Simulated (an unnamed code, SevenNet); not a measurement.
For GaS (P6₃/mmc, No. 194), the machine-learned potential SevenNet-0 (trained on PBE and PBE+U data) gives:

```
Quantity              Result
------------------  --------
lattice constant a   3.635 Å
c axis length       17.403 Å
```

**Question.** What does HSE06-D3(BJ) in the unnamed code (PAW) give for the same quantities?

**Answer.** 
- lattice constant a: 3.558 Å (shrinks by 2.1 %)
- lattice parameter c: 15.238 Å (drops by 12 %)

Changes are worked out from the printed values.

Unless a cell is named, each level is at its own relaxed cell (SevenNet-0 24.89, HSE06-D3(BJ) 20.88 Å³/atom).

Caveats: SevenNet-0 keeps the same layers and stacking but leaves a wider gap between the layers, as its PBE training data have no dispersion correction. The unnamed code's density-functional and Hartree–Fock values are scalar-relativistic unless marked +SOC, with PAW data made under PBE.

The unnamed code is a program for electronic structure.
